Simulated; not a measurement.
Reactions of `C=C/C=C\C`.

Program: an electronic-structure code. Geometries: PBE0-D4/def2-TZVP. ΔE: electronic, gas phase. CCSD(T)/CBS adds triple-zeta CCSD(T) − MP2 to the extrapolated MP2 energy (def2 sets, frozen cores). This one scheme is used for every species, atoms too. Double bonds are as drawn, so ΔE can hold a change between cis and trans. DFT in def2-TZVPP. B3LYP here is the variant with VWN-RPA as its local correlation; programs differ in this. Open shells (•) are unrestricted, without spin–orbit coupling. Spin–orbit coupling would lower the free atoms: a little for C. Each species was taken in one conformer, which may not be the lowest.

```csv
reaction,HF/CBS(def2) (eV),CCSD/CBS(def2) (eV),B3LYP-D4 (eV),MP2/CBS(def2) (eV),CCSD(T)/CBS(def2) (eV)
`C=C/C=C\C` + ethane → `C/C=C\CC` + ethylene,0.27,0.26,0.35,0.31,0.28
`C=C/C=C\C` → `CC1=CC1C`,1.47,1.32,1.42,1.19,1.33
`C=C/C=C\C` → `C=CC1CC1`,0.49,0.40,0.52,0.32,0.42
`C=C/C=C\C` → `C#CCCC`,0.63,0.60,0.78,0.51,0.63
`C=C/C=C\C` → 5 C• + 8 H•,42.82,55.84,56.91,57.38,56.64
`C=C/C=C\C` → `C=CC(=C)C`,-0.03,-0.07,-0.04,-0.08,-0.07
`C=C/C=C\C` → `C=CC=C` + `[CH2]` (triplet),3.03,4.46,4.52,4.73,4.58
`C=C/C=C\C` + propane → `C/C=C\CCC` + ethylene,0.31,0.25,0.33,0.28,0.26
`C=C/C=C\C` → `C=CCC=C`,0.18,0.21,0.29,0.25,0.23
`C=C/C=C\C` → `CC=C1CC1`,0.91,0.79,0.85,0.73,0.82
```

Largest T1 diagnostic: 0.011, for `[CH2]` (triplet).

Wall times of runs on species here (3 to 18 atoms): PBE0-D4/def2-TZVPP single point (14 runs), 0.5 to 3.4 s each on 2 to 4 threads, plus one NVIDIA H100 GPU for one of the runs; PBE0-D4/def2-TZVP vibrational analysis (11 runs), 1.9 s to 4.2 min each on 2 to 4 threads. They ran on various AMD EPYC, Arm Neoverse and Intel Xeon processors (where recorded). Some hosts and some GPUs were shared with other jobs. The program was a development build.
